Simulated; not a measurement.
Born–Oppenheimer molecular dynamics of CH$_{4}$BCl (7 atoms, charge 0, multiplicity 1). It starts at the highest image of a converged band. Of that band: Neighbouring images differ by up to 4.1 eV, so the band resolves the path poorly. A vibrational analysis at the climbing image gives one clearly imaginary mode, 1200i cm⁻¹: a first-order saddle point.

All numbers below come from an electronic-structure code, RKS PBE-D4/def2-SVP.

- ensemble: NVE (velocity Verlet)
- time step: 0.5 fs
- steps asked: 200
- starting velocities drawn for: 300 K
- seed: 8743

Frames 2.5 fs apart, positions in Å, forces in eV/Å.

Velocities at 40 fs (Å/ps):

```
B -29.24 -3.16 -8.94
H 1.01 14.85 40.29
C 25.08 -1.81 -8.07
H 16.67 -9.99 3.94
H 7.68 12.27 8.75
H 16.46 -0.99 -4.95
Cl -0.77 1.12 4.09
```

```xyz
7
Properties=species:S:1:pos:R:3:forces:R:3 time_fs=40 energy_less_start_eV=-0.952 T=1771
B -1.081 0.114 0.694 0.04 -0.32 -1.15
H 1.788 0.170 0.999 -1.15 0.07 0.98
C 2.269 0.019 0.056 -0.29 1.14 -1.77
H 2.210 -1.001 -0.299 -0.29 -0.79 -0.16
H 1.888 0.736 -0.760 0.42 -0.77 1.06
H 3.296 0.222 0.282 1.42 0.37 -0.10
Cl -1.002 -0.368 -1.044 -0.15 0.31 1.13
7
Properties=species:S:1:pos:R:3:forces:R:3 time_fs=42.5 energy_less_start_eV=-0.965 T=1794
B -1.154 0.105 0.669 0.06 -0.18 -0.65
H 1.779 0.202 1.089 0.76 -0.55 -2.12
C 2.330 0.017 0.035 -1.20 0.53 2.03
H 2.244 -1.042 -0.292 -0.20 0.26 0.07
H 1.920 0.744 -0.711 0.22 -0.39 0.24
H 3.378 0.230 0.267 0.49 0.16 -0.20
Cl -1.004 -0.364 -1.033 -0.13 0.17 0.64
7
Properties=species:S:1:pos:R:3:forces:R:3 time_fs=45 energy_less_start_eV=-0.917 T=1722
B -1.226 0.095 0.640 0.02 -0.01 -0.03
H 1.808 0.203 1.069 1.10 -0.57 -1.99
C 2.385 0.018 0.023 0.38 -0.80 3.37
H 2.265 -1.069 -0.283 0.00 0.98 0.12
H 1.962 0.733 -0.651 -0.36 0.63 -1.11
H 3.486 0.247 0.239 -1.07 -0.23 -0.38
Cl -1.006 -0.361 -1.020 -0.06 0.00 0.02
7
Properties=species:S:1:pos:R:3:forces:R:3 time_fs=47.5 energy_less_start_eV=-1.052 T=1924
B -1.299 0.086 0.611 -0.10 0.17 0.64
H 1.894 0.174 0.943 -0.27 0.01 1.12
C 2.441 0.016 0.026 1.03 -0.03 0.03
H 2.286 -1.044 -0.268 0.10 0.29 -0.26
H 1.989 0.750 -0.647 0.06 -0.01 -0.71
H 3.540 0.252 0.191 -0.89 -0.26 -0.18
Cl -1.008 -0.358 -1.008 0.08 -0.18 -0.65
7
Properties=species:S:1:pos:R:3:forces:R:3 time_fs=50 energy_less_start_eV=-0.862 T=1637
B -1.372 0.077 0.586 -0.26 0.33 1.21
H 1.962 0.146 0.886 -1.44 0.53 3.33
C 2.502 0.013 0.029 -0.16 1.13 -3.15
H 2.313 -1.005 -0.269 0.07 -0.85 -0.66
H 2.019 0.766 -0.683 0.62 -0.90 0.27
H 3.549 0.243 0.134 0.93 0.09 0.21
Cl -1.011 -0.355 -0.997 0.25 -0.34 -1.22
7
Properties=species:S:1:pos:R:3:forces:R:3 time_fs=52.5 energy_less_start_eV=-0.992 T=1833
B -1.447 0.070 0.567 -0.40 0.41 1.50
H 1.965 0.144 0.989 0.96 0.03 -0.69
C 2.562 0.016 0.020 -2.76 0.69 0.32
H 2.344 -1.008 -0.306 0.23 -0.35 -0.28
H 2.083 0.735 -0.708 0.35 -0.48 0.30
H 3.605 0.238 0.087 1.21 0.11 0.35
Cl -1.012 -0.352 -0.988 0.40 -0.41 -1.50
7
Properties=species:S:1:pos:R:3:forces:R:3 time_fs=55 energy_less_start_eV=-0.857 T=1629
B -1.524 0.065 0.557 -0.44 0.37 1.38
H 2.016 0.146 1.067 1.55 -0.13 -2.21
C 2.610 0.021 0.011 -0.70 -0.95 2.10
H 2.390 -1.029 -0.357 0.44 0.63 0.36
H 2.164 0.680 -0.719 -0.42 0.76 -0.51
H 3.721 0.237 0.060 -0.88 -0.31 0.26
Cl -1.014 -0.351 -0.982 0.45 -0.37 -1.38
7
Properties=species:S:1:pos:R:3:forces:R:3 time_fs=57.5 energy_less_start_eV=-1.007 T=1858
B -1.603 0.062 0.554 -0.33 0.24 0.90
H 2.152 0.141 1.026 0.50 0.02 -0.93
C 2.654 0.022 0.011 0.95 -0.94 0.44
H 2.460 -1.018 -0.390 0.31 0.48 0.53
H 2.225 0.664 -0.755 -0.35 0.75 -0.18
H 3.793 0.221 0.049 -1.44 -0.31 0.14
Cl -1.014 -0.350 -0.977 0.35 -0.24 -0.90
7
Properties=species:S:1:pos:R:3:forces:R:3 time_fs=60 energy_less_start_eV=-0.930 T=1741
B -1.684 0.061 0.556 -0.10 0.07 0.26
H 2.310 0.140 0.946 -1.63 0.49 3.06
C 2.702 0.020 0.012 1.28 0.17 -4.22
H 2.548 -0.983 -0.394 -0.11 -0.62 0.19
H 2.268 0.687 -0.797 0.22 -0.15 0.97
H 3.789 0.187 0.046 0.22 0.11 0.00
Cl -1.014 -0.349 -0.975 0.13 -0.07 -0.26
7
Properties=species:S:1:pos:R:3:forces:R:3 time_fs=62.5 energy_less_start_eV=-0.991 T=1832
B -1.765 0.060 0.559 0.19 -0.10 -0.36
H 2.390 0.163 1.008 -0.70 0.05 0.42
C 2.755 0.018 -0.004 -1.02 0.75 -1.19
H 2.630 -0.983 -0.386 -0.43 -1.06 -0.02
H 2.321 0.707 -0.789 0.17 -0.22 0.85
H 3.801 0.161 0.044 1.95 0.49 -0.06
Cl -1.013 -0.348 -0.973 -0.16 0.10 0.36
7
Properties=species:S:1:pos:R:3:forces:R:3 time_fs=65 energy_less_start_eV=-0.920 T=1724
B -1.846 0.058 0.561 0.48 -0.23 -0.86
H 2.426 0.189 1.099 0.38 -0.44 -2.34
C 2.806 0.018 -0.026 0.48 -0.61 2.57
H 2.688 -1.036 -0.376 -0.38 0.29 0.27
H 2.381 0.717 -0.735 -0.43 0.54 -0.36
H 3.906 0.159 0.038 -0.08 0.23 -0.14
Cl -1.013 -0.348 -0.970 -0.44 0.23 0.86
7
Properties=species:S:1:pos:R:3:forces:R:3 time_fs=67.5 energy_less_start_eV=-0.869 T=1646
B -1.924 0.056 0.558 0.73 -0.32 -1.20
H 2.481 0.190 1.066 0.40 -0.42 -1.84
C 2.858 0.016 -0.037 1.72 -0.98 2.39
H 2.723 -1.074 -0.351 -0.24 1.15 0.22
H 2.418 0.754 -0.698 -0.37 0.30 -0.57
H 4.012 0.172 0.023 -1.54 -0.05 -0.21
Cl -1.014 -0.346 -0.965 -0.69 0.32 1.21
```

Of the whole run (100 fs, mean temperature of the second half 1701 K): The conserved energy stayed within 0.36 meV per atom of its start (net change 0.072 meV per atom), so the integration is sound. The kinetic energy rose, since the run started high on the potential surface and went downhill. It ends in pieces (BCl + CH4), so much of that is their flight and rotation, not heat. A run of 0.1 ps of so small a system gives no equilibrium averages. The orbitals stay closed-shell, which can raise the energy where a bond breaks towards radicals; this wasn't checked here.

The run took 2 min on 1 thread of Intel(R) Xeon(R) 6975P-C (Granite Rapids), on a shared host, peak memory 0.12 GiB.
